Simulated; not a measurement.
C2H3FN2, SMILES `FC1N=CN1`. The species carries charge 0 and has multiplicity 1.

```xyz
8

F    -1.062    1.315    0.819
C    -0.717    0.062    0.454
N    -0.766   -0.187   -0.992
C     0.510   -0.321   -0.913
N     0.740   -0.180    0.458
H    -1.284   -0.653    1.055
H     1.230   -0.588   -1.684
H     1.348    0.552    0.803
```

(1) What are the harmonic wavenumbers in cm⁻¹ at PBE0-D4/def2-TZVP (finite differences of forces, unscaled)? (Estimate.)

(2) Is this a minimum?

(3) Give the ideal-gas thermochemistry at 298.15 K and 1 bar (rigid rotor, harmonic oscillator; point group C1, symmetry number 1).

(4) And at 400, 500, 600, 800 and 1000 K?

## Answers

(1) The program gave: 276, 429, 558, 719, 944, 948, 1002, 1042, 1124, 1163, 1233, 1278, 1366, 1393, 1646, 3112, 3186, 3571.

(2) Yes, all 18 modes are real.

(3) Zero-point energy 149.5 kJ/mol; H(298) − E = 162.7 kJ/mol; entropy 281.2 J/(mol·K), of which translation 162.5, rotation 102.6, vibration 16.1; G(298) − E = 78.9 kJ/mol.

(4) 
| T (K) | H − E (kJ/mol) | S (J/mol/K) | G − E (kJ/mol) |
| --- | --- | --- | --- |
| 400 | 170.3 | 303.1 | 49.1 |
| 500 | 179.5 | 323.5 | 17.8 |
| 600 | 190.1 | 342.8 | -15.6 |
| 800 | 214.4 | 377.6 | -87.7 |
| 1000 | 241.6 | 407.9 | -166.3 |

Wall-clock times of runs on this molecule (8 atoms): PBE0-D4/def2-TZVP relaxation, 26 s; PBE0-D4/def2-TZVP vibrational analysis, 98 s. They ran on 2 threads of Arm Neoverse V2. The hosts were shared with other jobs. The program was a development build.
